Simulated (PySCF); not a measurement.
Donors bound to In(CH3)3. All species are isolated molecules in the gas phase. One relaxed conformer stands for each flexible species; it need not be the lowest. Strings in code marks are SMILES.

The four lowest singlet excitations (Tamm–Dancoff). Calculation: ωB97X-D3(BJ)/def2-TZVP // B3LYP-D3(BJ)/def2-SVP in PySCF 2.14.0. Excitations are Tamm–Dancoff values on a coarser integration grid. The basis has no diffuse functions, so Rydberg states are missing or too high.

| state | energy (eV) | wavelength (nm) | oscillator strength |
|---|---|---|---|
| S1 | 7.75 | 160 | 0.000 |
| S2 | 8.09 | 153 | 0.000 |
| S3 | 8.09 | 153 | 0.000 |
| S4 | 9.57 | 130 | 0.025 |

### Question
Say which member gives these states.
A) [In(CH3)3(NH3)]
B) `C#N`
C) `CN(C)C`
D) [In(CH3)3(H2O)]

### Answer
B, `C#N`
